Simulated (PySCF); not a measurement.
**C4H7F: electronic excitations at several levels of theory**

How much do the electronic excitations of C4H7F (`CC/C=C\F`) depend on the level of theory, and what does each level cost?

Programs: PySCF 2.14.0, with density-fitted response routines of our own. Each step states its level of theory. These are calculated values for one molecule in the gas phase, unless marked as measured. Atoms are numbered from 0 throughout.

## (1) The starting structure

12 atoms, charge 0, multiplicity 1; geometry from: GFN2-xTB. The atoms were then displaced at random by about 0.01 Å, so the start is not that level's minimum.

Bonds of the start (Å): C0–C1 1.52, C1–C2 1.48, C2–C3 1.36, C3–F4 1.35, C0–H5 1.12, C0–H6 1.07, C0–H7 1.07, C1–H8 1.07, C1–H9 1.10, C2–H10 1.10, C3–H11 1.06.

## (2) Geometry optimisation at PBE0-D3(BJ)/def2-SVP

The job: settings as JSON, then the geometry in Å.

```
{"job": {"xc": "PBE0", "basis": "def2-SVP", "d3": "d3bj", "grid": 1, "shake": 0.01, "kind": "geom"}, "charge": 0, "multiplicity": 1}
C     -1.546460    -0.454850     0.022150
C     -0.448550     0.598030    -0.067720
C      0.813270     0.047240     0.473950
C      1.990210    -0.081770    -0.199340
F      2.070610     0.288140    -1.494130
H     -2.495850    -0.004940    -0.371810
H     -1.306050    -1.312680    -0.567210
H     -1.714900    -0.730480     1.043960
H     -0.297590     0.913770    -1.082640
H     -0.727130     1.482530     0.525790
H      0.812390    -0.285330     1.518580
H      2.889740    -0.487930     0.189410
```

Command:

```
$ OMP_NUM_THREADS=1 python probes_run.py task.json out
```

The driver reads the jobs from task.json and runs them one after another.

Standard output:

```text
step   0  E = -255.97788573  max force = 0.058877
step   1  E = -255.98268494  max force = 0.013071
step   2  E = -255.98207100  max force = 0.013431
step   3  E = -255.98303458  max force = 0.001911
step   4  E = -255.98295539  max force = 0.002028
step   5  E = -255.98310225  max force = 0.000837
step   6  E = -255.98312525  max force = 0.000183
step   7  E = -255.98313525  max force = 0.000261
optimisation converged
```

It took 28 s on 1 thread of Arm Neoverse V1, shared host; peak memory 0.43 GiB.

Relaxation path: (the energy doesn't fall at every step)

| step | energy from step 0 (eV) | largest force component (eV/Å) |
| --- | --- | --- |
| 0 | 0.0000 | 3.0276 |
| 1 | -0.1306 | 0.6721 |
| 2 | -0.1139 | 0.6907 |
| 3 | -0.1401 | 0.0983 |
| 4 | -0.1380 | 0.1043 |
| 5 | -0.1419 | 0.0430 |
| 6 | -0.1426 | 0.0094 |
| 7 | -0.1428 | 0.0134 |

Distances of close pairs at the start and the end, largest changes first:

| bond | before (Å) | after (Å) | change (Å) |
| --- | --- | --- | --- |
| C3–H11 | 1.061 | 1.094 | +0.033 |
| C0–H6 | 1.068 | 1.101 | +0.032 |
| C2–C3 | 1.362 | 1.330 | -0.032 |
| C0–H7 | 1.072 | 1.102 | +0.030 |
| C1–H8 | 1.074 | 1.101 | +0.027 |
| C0–H5 | 1.122 | 1.101 | -0.021 |
| C1–C2 | 1.480 | 1.496 | +0.016 |
| C3–F4 | 1.349 | 1.335 | -0.014 |

The next job starts from the end point, and lists it.

| at the end point | value |
| --- | --- |
| point group (found at 0.08 Å tolerance) | C1 |
| rotational constants (GHz, main isotopes) | 11.529, 2.744, 2.490 |
| dipole moment (D) | 1.24 |

## (3) Excited states and response: LDA/def2-SVPD

The job: settings as JSON, then the geometry in Å.

```
{"job": {"kind": "uv", "xc": "LDA", "basis": "def2-SVPD", "ip": true}, "charge": 0, "multiplicity": 1}
C     -1.581173    -0.334355     0.128377
C     -0.409202     0.630915    -0.028551
C      0.890044     0.052814     0.434592
C      1.924734    -0.240524    -0.347674
F      1.917332    -0.022542    -1.664859
H     -2.522917     0.128180    -0.204415
H     -1.422002    -1.247015    -0.465785
H     -1.712003    -0.640941     1.178355
H     -0.312856     0.939748    -1.080453
H     -0.617241     1.548954     0.548787
H      1.011716    -0.175346     1.498400
H      2.867988    -0.672951    -0.002157
```

With the program's defaults for keys left out, this is: TDDFT LDA/def2-SVPD, vertical, gas phase, core orbitals frozen in the response.

Standard output:

```text
coarse grid: 9776 points
cycle   1  E = -254.0492014930  dE =  2.797e-01  |g| = 5.624e-01  |ddm| = 4.807e+00
cycle   2  E = -253.8710193922  dE =  1.782e-01  |g| = 9.948e-01  |ddm| = 1.723e+00
cycle   3  E = -254.1182854499  dE = -2.473e-01  |g| = 2.089e-01  |ddm| = 1.275e+00
cycle   4  E = -254.1296993679  dE = -1.141e-02  |g| = 6.783e-02  |ddm| = 3.549e-01
cycle   5  E = -254.1306089223  dE = -9.096e-04  |g| = 2.452e-02  |ddm| = 9.375e-02
cycle   6  E = -254.1307209635  dE = -1.120e-04  |g| = 7.509e-03  |ddm| = 3.829e-02
cycle   7  E = -254.1307320624  dE = -1.110e-05  |g| = 1.688e-03  |ddm| = 1.121e-02
cycle   8  E = -254.1307327011  dE = -6.387e-07  |g| = 3.389e-04  |ddm| = 2.695e-03
final grid: 94040 points
cycle   9  E = -254.1756355799  dE = -4.741e-05  |g| = 3.301e-03  |ddm| = 1.147e-01
cycle  10  E = -254.1756304445  dE =  5.135e-06  |g| = 5.788e-03  |ddm| = 1.091e-02
cycle  11  E = -254.1756379484  dE = -7.504e-06  |g| = 1.214e-03  |ddm| = 6.842e-03
cycle  12  E = -254.1756382872  dE = -3.388e-07  |g| = 2.892e-04  |ddm| = 1.643e-03
cycle  13  E = -254.1756383034  dE = -1.629e-08  |g| = 1.534e-04  |ddm| = 5.277e-04
cycle  14  E = -254.1756383086  dE = -5.121e-09  |g| = 2.740e-05  |ddm| = 1.754e-04
cycle  15  E = -254.1756383087  dE = -1.663e-10  |g| = 9.380e-06  |ddm| = 5.220e-05
converged SCF energy = -254.1756383087

Static polarisability (au): isotropic 54.506, principal 45.287 49.898 68.334

Singlet excitations
state   eV       nm        f      main configurations
  1   6.2472    198.5   0.04724   H->L+1 0.86, H->L 0.13
  2   6.8530    180.9   0.13227   H->L+2 0.57, H->L 0.31
  3   7.1886    172.5   0.06583   H->L+3 0.61, H->L+2 0.22, H->L 0.12
  4   7.3173    169.4   0.05887   H-1->L 0.37, H->L+3 0.27, H->L 0.14
  5   7.4527    166.4   0.05074   H-1->L 0.58, H->L 0.12, H->L+4 0.10
  6   7.5265    164.7   0.04841   H->L+4 0.86
  7   7.6733    161.6   0.02465   H-2->L 0.94
  8   8.0968    153.1   0.00810   H->L+5 0.92
  9   8.2474    150.3   0.00495   H-1->L+1 0.98
 10   8.3356    148.7   0.00698   H-3->L 0.90

Triplet excitations (Tamm-Dancoff, eV): 4.7070 6.1678 6.9212 7.1602
Vertical ionisation energy (delta-SCF) = 9.6499 eV
```

It took 25 s on 1 thread of Arm Neoverse V1, shared host; peak memory 0.43 GiB.

The orbitals next to the gap, with their largest atomic shares:

| orbital | eV | atoms |
| --- | --- | --- |
| HOMO−3 | -9.04 | F4 37 %, C0 15 %, C3 10 % |
| HOMO−2 | -8.36 | C0 19 %, C1 16 %, C2 14 % |
| HOMO−1 | -8.18 | C1 27 %, C0 22 %, H8 14 % |
| HOMO | -6.23 | C2 34 %, C3 30 %, F4 16 % |
| LUMO | -0.84 | C3 35 %, C2 30 %, F4 9 % |
| LUMO+1 | 0.03 | C3 18 %, C2 16 %, C0 14 % |
| LUMO+2 | 0.76 | H11 18 %, C3 14 %, H10 13 % |

With each of the 10 states as a Gaussian band of 0.4 eV half-width at 1/e, the curve within the window shown has maxima at 171 nm (ε 10,000) L/(mol cm). Beyond the last state computed it falls off for lack of states. The curve at chosen wavelengths:

(nm, ε (L/mol/cm)): (144, 297), (147, 587), (150, 916), (153, 1380), (156, 2309), (159, 3966), (162, 6147), (165, 8215), (168, 9572), (171, 10051), (174, 9865), (177, 9261), (180, 8340), (183, 7151), (186, 5840), (189, 4633), (192, 3698), (195, 3049), (198, 2586), (201, 2187), (204, 1783), (207, 1372), (210, 986), (213, 661), (216, 414), (219, 244)

Further results of this job:

| property | computed |
| --- | --- |
| dipole moment (D) | 1.31 |
| polarisability (Å³) | 8.08 |
| HOMO–LUMO gap (eV) | 5.39 |
| −ε(HOMO) (eV) | 6.23 |

## (4) TDDFT and polarisability: PBE/def2-SVPD

Settings changed since step 3:

```diff
@@ -1,2 +1,2 @@
-{"job": {"kind": "uv", "xc": "LDA", "basis": "def2-SVPD", "ip": true}, "charge": 0, "multiplicity": 1}
+{"job": {"kind": "uv", "xc": "PBE", "basis": "def2-SVPD", "ip": true}, "charge": 0, "multiplicity": 1}
 C     -1.581173    -0.334355     0.128377
```

With the program's defaults for keys left out, this is: TDDFT PBE/def2-SVPD, vertical, gas phase, core orbitals frozen in the response.

Standard output:

```text
coarse grid: 9776 points
cycle   1  E = -255.8439542083  dE =  2.856e-01  |g| = 5.494e-01  |ddm| = 4.724e+00
cycle   2  E = -255.6872159093  dE =  1.567e-01  |g| = 9.557e-01  |ddm| = 1.655e+00
cycle   3  E = -255.9099022401  dE = -2.227e-01  |g| = 1.904e-01  |ddm| = 1.185e+00
cycle   4  E = -255.9192032722  dE = -9.301e-03  |g| = 6.668e-02  |ddm| = 3.321e-01
cycle   5  E = -255.9201257780  dE = -9.225e-04  |g| = 2.315e-02  |ddm| = 9.128e-02
cycle   6  E = -255.9202279843  dE = -1.022e-04  |g| = 6.700e-03  |ddm| = 3.337e-02
cycle   7  E = -255.9202371485  dE = -9.164e-06  |g| = 1.440e-03  |ddm| = 1.027e-02
final grid: 94040 points
cycle   8  E = -255.9694609711  dE = -2.587e-05  |g| = 1.336e-02  |ddm| = 1.172e-01
cycle   9  E = -255.9693759364  dE =  8.503e-05  |g| = 2.369e-02  |ddm| = 3.880e-02
cycle  10  E = -255.9695004572  dE = -1.245e-04  |g| = 4.049e-03  |ddm| = 2.610e-02
cycle  11  E = -255.9695042754  dE = -3.818e-06  |g| = 6.393e-04  |ddm| = 4.956e-03
cycle  12  E = -255.9695043583  dE = -8.290e-08  |g| = 2.609e-04  |ddm| = 9.937e-04
cycle  13  E = -255.9695043751  dE = -1.684e-08  |g| = 4.376e-05  |ddm| = 3.467e-04
cycle  14  E = -255.9695043755  dE = -4.106e-10  |g| = 1.594e-05  |ddm| = 9.825e-05
converged SCF energy = -255.9695043755

Static polarisability (au): isotropic 53.884, principal 44.592 49.346 67.714

Singlet excitations
state   eV       nm        f      main configurations
  1   6.1502    201.6   0.04259   H->L+1 0.85, H->L 0.15
  2   6.7450    183.8   0.09248   H->L+2 0.69, H->L 0.23
  3   7.0598    175.6   0.02794   H->L+3 0.89
  4   7.2936    170.0   0.10839   H->L+4 0.44, H->L 0.25, H->L+2 0.14
  5   7.3975    167.6   0.12579   H->L+4 0.55, H->L 0.21, H->L+2 0.09
  6   7.6212    162.7   0.01089   H-1->L 0.94
  7   7.8032    158.9   0.01296   H-2->L 0.98
  8   8.0078    154.8   0.01319   H->L+5 0.92
  9   8.3334    148.8   0.00523   H-1->L+1 0.96
 10   8.3468    148.5   0.01594   H->L+6 0.94

Triplet excitations (Tamm-Dancoff, eV): 4.4824 6.0485 6.7534 6.9869
Vertical ionisation energy (delta-SCF) = 9.4220 eV
```

It took 34 s on 1 thread of Arm Neoverse V1, shared host; peak memory 0.62 GiB.

In short: HOMO -6.06 eV, LUMO -0.62 eV; lowest singlet 6.15 eV.

## (5) Excited states and response: B3LYP/def2-SVPD

Settings changed since step 4:

```diff
@@ -1,2 +1,2 @@
-{"job": {"kind": "uv", "xc": "PBE", "basis": "def2-SVPD", "ip": true}, "charge": 0, "multiplicity": 1}
+{"job": {"kind": "uv", "xc": "B3LYP", "basis": "def2-SVPD", "ip": true}, "charge": 0, "multiplicity": 1}
 C     -1.581173    -0.334355     0.128377
```

With the program's defaults for keys left out, this is: TDDFT B3LYP/def2-SVPD, vertical, gas phase, core orbitals frozen in the response.

Standard output:

```text
coarse grid: 9776 points
cycle   1  E = -256.1898735766  dE =  3.570e-01  |g| = 4.847e-01  |ddm| = 4.735e+00
cycle   2  E = -256.1394315629  dE =  5.044e-02  |g| = 6.900e-01  |ddm| = 1.262e+00
cycle   3  E = -256.2406446166  dE = -1.012e-01  |g| = 8.142e-02  |ddm| = 7.333e-01
cycle   4  E = -256.2420437862  dE = -1.399e-03  |g| = 3.775e-02  |ddm| = 1.636e-01
cycle   5  E = -256.2423646335  dE = -3.208e-04  |g| = 1.131e-02  |ddm| = 5.037e-02
cycle   6  E = -256.2423878599  dE = -2.323e-05  |g| = 4.159e-03  |ddm| = 1.661e-02
cycle   7  E = -256.2423916690  dE = -3.809e-06  |g| = 4.971e-04  |ddm| = 5.558e-03
final grid: 94040 points
cycle   8  E = -256.2854971630  dE = -3.341e-05  |g| = 5.428e-03  |ddm| = 9.354e-02
cycle   9  E = -256.2854909429  dE =  6.220e-06  |g| = 7.763e-03  |ddm| = 1.496e-02
cycle  10  E = -256.2855038085  dE = -1.287e-05  |g| = 1.028e-03  |ddm| = 8.341e-03
cycle  11  E = -256.2855040396  dE = -2.310e-07  |g| = 1.732e-04  |ddm| = 1.280e-03
cycle  12  E = -256.2855040447  dE = -5.170e-09  |g| = 9.633e-05  |ddm| = 3.246e-04
cycle  13  E = -256.2855040468  dE = -2.082e-09  |g| = 1.979e-05  |ddm| = 1.243e-04
cycle  14  E = -256.2855040469  dE = -9.021e-11  |g| = 5.646e-06  |ddm| = 3.661e-05
converged SCF energy = -256.2855040469

Static polarisability (au): isotropic 52.550, principal 43.660 48.015 65.974

Singlet excitations
state   eV       nm        f      main configurations
  1   6.5271    190.0   0.03861   H->L+1 0.74, H->L 0.23
  2   7.0989    174.7   0.18556   H->L 0.46, H->L+2 0.44
  3   7.4452    166.5   0.09950   H->L+3 0.62, H->L+2 0.16, H->L 0.13
  4   7.6119    162.9   0.09139   H->L+2 0.30, H->L+3 0.26, H->L+4 0.21
  5   7.8496    157.9   0.05161   H->L+4 0.77, H->L+3 0.11
  6   8.3854    147.9   0.00203   H-1->L 0.51, H-2->L 0.35
  7   8.4388    146.9   0.01134   H->L+5 0.75, H-1->L 0.15
  8   8.4516    146.7   0.00394   H-2->L 0.52, H-1->L 0.29, H->L+5 0.08
  9   8.7721    141.3   0.02396   H->L+6 0.92
 10   8.9932    137.9   0.00431   H-1->L+1 0.85

Triplet excitations (Tamm-Dancoff, eV): 4.4523 6.3914 7.1566 7.4348
Vertical ionisation energy (delta-SCF) = 9.5888 eV
```

Run time: 30 s. Hardware: 1 thread of Arm Neoverse V1, shared host; peak memory 0.73 GiB.

In short: HOMO -7.07 eV, LUMO 0.09 eV; lowest singlet 6.53 eV.

## (6) TDDFT and polarisability: PBE0/def2-SVPD

Settings changed since step 5:

```diff
@@ -1,2 +1,2 @@
-{"job": {"kind": "uv", "xc": "B3LYP", "basis": "def2-SVPD", "ip": true}, "charge": 0, "multiplicity": 1}
+{"job": {"kind": "uv", "xc": "PBE0", "basis": "def2-SVPD", "ip": true}, "charge": 0, "multiplicity": 1}
 C     -1.581173    -0.334355     0.128377
```

Method: TDDFT PBE0/def2-SVPD, vertical, gas phase, core orbitals frozen in the response.

Standard output:

```text
coarse grid: 9776 points
cycle   1  E = -255.9129280277  dE =  3.770e-01  |g| = 4.427e-01  |ddm| = 4.361e+00
cycle   2  E = -255.8824547307  dE =  3.047e-02  |g| = 5.897e-01  |ddm| = 1.105e+00
cycle   3  E = -255.9550743592  dE = -7.262e-02  |g| = 6.782e-02  |ddm| = 6.298e-01
cycle   4  E = -255.9560265437  dE = -9.522e-04  |g| = 3.196e-02  |ddm| = 1.363e-01
cycle   5  E = -255.9562559181  dE = -2.294e-04  |g| = 9.009e-03  |ddm| = 4.372e-02
cycle   6  E = -255.9562707938  dE = -1.488e-05  |g| = 3.235e-03  |ddm| = 1.356e-02
cycle   7  E = -255.9562731045  dE = -2.311e-06  |g| = 3.596e-04  |ddm| = 4.270e-03
final grid: 94040 points
cycle   8  E = -255.9923821938  dE = -2.661e-05  |g| = 6.826e-03  |ddm| = 7.961e-02
cycle   9  E = -255.9923766346  dE =  5.559e-06  |g| = 8.602e-03  |ddm| = 1.873e-02
cycle  10  E = -255.9923936740  dE = -1.704e-05  |g| = 1.247e-03  |ddm| = 9.926e-03
cycle  11  E = -255.9923940014  dE = -3.274e-07  |g| = 1.973e-04  |ddm| = 1.551e-03
cycle  12  E = -255.9923940092  dE = -7.878e-09  |g| = 8.588e-05  |ddm| = 3.566e-04
cycle  13  E = -255.9923940108  dE = -1.599e-09  |g| = 2.232e-05  |ddm| = 1.233e-04
cycle  14  E = -255.9923940109  dE = -1.090e-10  |g| = 6.026e-06  |ddm| = 3.951e-05
converged SCF energy = -255.9923940109

Static polarisability (au): isotropic 52.000, principal 43.251 47.458 65.290

Singlet excitations
state   eV       nm        f      main configurations
  1   6.7695    183.2   0.04145   H->L+1 0.75, H->L 0.21
  2   7.3118    169.6   0.27194   H->L 0.61, H->L+2 0.26, H->L+1 0.10
  3   7.6768    161.5   0.09869   H->L+3 0.40, H->L+2 0.38, H->L 0.10
  4   7.8663    157.6   0.03208   H->L+3 0.46, H->L+2 0.27, H->L+4 0.18
  5   8.1432    152.3   0.03520   H->L+4 0.81, H->L+3 0.12
  6   8.5385    145.2   0.00338   H-2->L 0.60, H-1->L 0.30
  7   8.5917    144.3   0.00498   H-1->L 0.64, H-2->L 0.24
  8   8.7107    142.3   0.00691   H->L+5 0.84
  9   9.0360    137.2   0.03062   H->L+6 0.85
 10   9.2048    134.7   0.00430   H-1->L+1 0.79

Triplet excitations (Tamm-Dancoff, eV): 4.3837 6.5967 7.4187 7.7123
Vertical ionisation energy (delta-SCF) = 9.5470 eV
```

Wall time 29 s (1 thread of Arm Neoverse V1, shared host); peak memory 0.73 GiB.

Key values: HOMO -7.28 eV, LUMO 0.37 eV; lowest singlet 6.77 eV.

## (7) TDDFT and polarisability: BHandHLYP/def2-SVPD

Settings changed since step 6:

```diff
@@ -1,2 +1,2 @@
-{"job": {"kind": "uv", "xc": "PBE0", "basis": "def2-SVPD", "ip": true}, "charge": 0, "multiplicity": 1}
+{"job": {"kind": "uv", "xc": "BHandHLYP", "basis": "def2-SVPD", "ip": true}, "charge": 0, "multiplicity": 1}
 C     -1.581173    -0.334355     0.128377
```

With the program's defaults for keys left out, this is: TDDFT BHandHLYP/def2-SVPD, vertical, gas phase, core orbitals frozen in the response.

Standard output:

```text
coarse grid: 9776 points
cycle   1  E = -256.0669187755  dE =  4.928e-01  |g| = 4.346e-01  |ddm| = 4.330e+00
cycle   2  E = -256.0751255244  dE = -8.207e-03  |g| = 4.272e-01  |ddm| = 9.336e-01
cycle   3  E = -256.1080988639  dE = -3.297e-02  |g| = 4.465e-02  |ddm| = 4.318e-01
cycle   4  E = -256.1085350827  dE = -4.362e-04  |g| = 1.263e-02  |ddm| = 8.041e-02
cycle   5  E = -256.1085724923  dE = -3.741e-05  |g| = 4.327e-03  |ddm| = 2.797e-02
cycle   6  E = -256.1085769994  dE = -4.507e-06  |g| = 1.236e-03  |ddm| = 6.506e-03
final grid: 94040 points
cycle   7  E = -256.1374000447  dE = -1.615e-05  |g| = 2.169e-03  |ddm| = 5.823e-02
cycle   8  E = -256.1374004123  dE = -3.677e-07  |g| = 1.900e-03  |ddm| = 7.233e-03
cycle   9  E = -256.1374011961  dE = -7.838e-07  |g| = 1.976e-04  |ddm| = 2.202e-03
cycle  10  E = -256.1374012019  dE = -5.774e-09  |g| = 1.096e-04  |ddm| = 3.839e-04
cycle  11  E = -256.1374012044  dE = -2.517e-09  |g| = 1.260e-05  |ddm| = 1.545e-04
cycle  12  E = -256.1374012045  dE = -4.900e-11  |g| = 4.938e-06  |ddm| = 3.510e-05
converged SCF energy = -256.1374012045

Static polarisability (au): isotropic 50.915, principal 42.423 46.293 64.028

Singlet excitations
state   eV       nm        f      main configurations
  1   7.0026    177.1   0.03612   H->L 0.62, H->L+1 0.29
  2   7.5274    164.7   0.41066   H->L+1 0.66, H->L 0.28
  3   7.9406    156.1   0.04625   H->L+2 0.51, H->L+3 0.36
  4   8.1838    151.5   0.00484   H->L+3 0.36, H->L+2 0.34, H->L+4 0.25
  5   8.5879    144.4   0.02696   H->L+4 0.69, H->L+3 0.21
  6   9.0817    136.5   0.00605   H->L+5 0.59, H->L+6 0.13
  7   9.1341    135.7   0.00761   H-2->L+1 0.32, H-2->L 0.26, H-2->L+2 0.08
  8   9.3801    132.2   0.02964   H->L+6 0.42, H->L+5 0.20
  9   9.4065    131.8   0.01646   H-1->L 0.53, H-1->L+1 0.17, H->L+6 0.14
 10   9.7585    127.1   0.02061   H->L+7 0.58, H->L+8 0.12

Triplet excitations (Tamm-Dancoff, eV): 4.3144 6.8154 7.7266 8.0761
Vertical ionisation energy (delta-SCF) = 9.5126 eV
```

It took 28 s on 1 thread of Arm Neoverse V1, shared host; peak memory 0.73 GiB.

In short: HOMO -8.37 eV, LUMO 1.14 eV; lowest singlet 7.00 eV.

## (8) TDDFT and polarisability: CAM-B3LYP/def2-SVPD

Settings changed since step 7:

```diff
@@ -1,2 +1,2 @@
-{"job": {"kind": "uv", "xc": "BHandHLYP", "basis": "def2-SVPD", "ip": true}, "charge": 0, "multiplicity": 1}
+{"job": {"kind": "uv", "xc": "CAM-B3LYP", "basis": "def2-SVPD", "ip": true}, "charge": 0, "multiplicity": 1}
 C     -1.581173    -0.334355     0.128377
```

Level: TDDFT CAM-B3LYP/def2-SVPD, vertical, gas phase, core orbitals frozen in the response.

Standard output:

```text
coarse grid: 9776 points
cycle   1  E = -256.0769946866  dE =  4.812e-01  |g| = 4.407e-01  |ddm| = 4.590e+00
cycle   2  E = -256.0735595718  dE =  3.435e-03  |g| = 5.000e-01  |ddm| = 9.551e-01
cycle   3  E = -256.1174390597  dE = -4.388e-02  |g| = 4.170e-02  |ddm| = 4.621e-01
cycle   4  E = -256.1177599540  dE = -3.209e-04  |g| = 1.508e-02  |ddm| = 7.231e-02
cycle   5  E = -256.1178086411  dE = -4.869e-05  |g| = 5.941e-03  |ddm| = 2.811e-02
cycle   6  E = -256.1178164646  dE = -7.824e-06  |g| = 1.543e-03  |ddm| = 1.028e-02
final grid: 94040 points
cycle   7  E = -256.1624178615  dE = -2.496e-05  |g| = 4.656e-03  |ddm| = 5.945e-02
cycle   8  E = -256.1624154180  dE =  2.443e-06  |g| = 5.966e-03  |ddm| = 1.228e-02
cycle   9  E = -256.1624223416  dE = -6.924e-06  |g| = 3.640e-04  |ddm| = 5.632e-03
cycle  10  E = -256.1624223684  dE = -2.682e-08  |g| = 1.342e-04  |ddm| = 6.825e-04
cycle  11  E = -256.1624223731  dE = -4.682e-09  |g| = 1.874e-05  |ddm| = 2.685e-04
cycle  12  E = -256.1624223732  dE = -1.013e-10  |g| = 6.021e-06  |ddm| = 5.223e-05
converged SCF energy = -256.1624223732

Static polarisability (au): isotropic 51.841, principal 43.164 47.427 64.932

Singlet excitations
state   eV       nm        f      main configurations
  1   6.8653    180.6   0.03191   H->L 0.55, H->L+1 0.36
  2   7.4094    167.3   0.38239   H->L+1 0.57, H->L 0.37
  3   7.7797    159.4   0.04640   H->L+3 0.44, H->L+2 0.42
  4   8.0555    153.9   0.00426   H->L+2 0.39, H->L+4 0.28, H->L+3 0.28
  5   8.4687    146.4   0.02666   H->L+4 0.65, H->L+3 0.21
  6   8.7566    141.6   0.00386   H-2->L 0.37, H-2->L+1 0.31
  7   8.9158    139.1   0.00597   H-1->L 0.35, H->L+5 0.25, H->L+6 0.10
  8   8.9602    138.4   0.00269   H->L+5 0.30, H-1->L 0.26, H-1->L+1 0.12
  9   9.2185    134.5   0.03891   H->L+6 0.57, H->L+5 0.20
 10   9.4084    131.8   0.00530   H-1->L+1 0.28, H-1->L 0.24, H-1->L+2 0.16

Triplet excitations (Tamm-Dancoff, eV): 4.3980 6.6869 7.5754 7.9489
Vertical ionisation energy (delta-SCF) = 9.6606 eV
```

Run time: 34 s. Hardware: 1 thread of Arm Neoverse V1, shared host; peak memory 0.8 GiB.

Key values: HOMO -8.65 eV, LUMO 1.27 eV; lowest singlet 6.87 eV.

(Continued in part 2 of 2.)
